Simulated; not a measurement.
Input (CCSD(T)/aug-cc-pVDZ):

Input:
```yaml
crystal:
  periodic: [false, false, false]
  atoms:
    - {symbol: O, position_ang: [-0.00000000, -0.00000000, -0.67368277]}
    - {symbol: O, position_ang: [0.00000000, 0.00000000, 0.67368277]}
basis:
  gaussian:
    orbitals: aug-cc-pVDZ
total_charge: -1
magnetization: {spin_polarized: true, initial_magnetization: 1}
correlation: {method: ccsd_t, electrons: outside_noble_gas}
output: {forces: true}
```

Output:

```
Functional definition: HF
integrals: 0.02 GiB planned
442 factors; integrals over basis functions are off by at most 1.2e-3 eV
mean field: 0.07 GiB planned
mean field evaluation 1: about -4068.1912 eV, gradient 2.6e1 eV
mean field evaluation 2: about -4068.1923 eV, gradient 2.6e1 eV
mean field evaluation 4: about -4071.1017 eV, gradient 2.0e0 eV
mean field evaluation 8: about -4071.1553 eV, gradient 1.1e-3 eV
mean field evaluation 16: about -4071.1532 eV, gradient 1.9e-1 eV
mean field evaluation 32: about -4070.7497 eV, gradient 3.3e0 eV
mean field evaluation 64: about -4066.7925 eV, gradient 1.9e0 eV
mean field evaluation 96: about -4071.1553 eV, gradient 8.3e-4 eV
mean field evaluation 128: about -4065.3612 eV, gradient 8.2e-3 eV
mean field -4071.15528498 eV, -149.6121971949 hartree, gradient 1.5e-6 eV, S^2 0.792367; 3 other end points of the search recorded, 0 dependent functions left out
2 core orbitals not correlated
reference -4071.15528498 eV, -149.6121971949 hartree; 7, 6 occupied and 37, 38 virtual orbitals, 442 factors
densities: 0.15 GiB planned
second order -10.83172331 eV of doubles, -0.00000000 eV of singles
coupled cluster: 0.13 GiB planned
cycle   1  -10.47189941 eV  change    3.6e-1 eV  update   1.1e-1
cycle   2  -10.88128603 eV  change   -4.1e-1 eV  update   3.3e-2
cycle   3  -10.98917330 eV  change   -1.1e-1 eV  update   2.1e-2
cycle   4  -10.97762718 eV  change    1.2e-2 eV  update   5.2e-3
cycle   5  -10.97626492 eV  change    1.4e-3 eV  update   2.3e-3
cycle   6  -10.97661942 eV  change   -3.5e-4 eV  update   6.7e-4
cycle   7  -10.97666469 eV  change   -4.5e-5 eV  update   3.0e-4
cycle   8  -10.97683332 eV  change   -1.7e-4 eV  update   1.0e-4
cycle   9  -10.97686003 eV  change   -2.7e-5 eV  update   4.2e-5
cycle  10  -10.97683693 eV  change    2.3e-5 eV  update   1.5e-5
cycle  11  -10.97684073 eV  change   -3.8e-6 eV  update   5.8e-6
cycle  12  -10.97684147 eV  change   -7.3e-7 eV  update   2.1e-6
cycle  13  -10.97684373 eV  change   -2.3e-6 eV  update   7.5e-7
cycle  14  -10.97684398 eV  change   -2.6e-7 eV  update   2.1e-7
perturbative correction -0.39772838 eV, -0.0146162483 hartree
the calculation of the forces begins
Total energy: -4082.52985734 eV, -150.0302050192 hartree
Atom 0 at    -0.000000    -0.000000    -0.673683 Å, force    -0.000000    -0.000000    -0.722467 eV/Å
Atom 1 at     0.000000     0.000000     0.673683 Å, force    -0.000000    -0.000000     0.722468 eV/Å
Dipole moment:    -0.000000     0.000000     0.000000 e Å
```
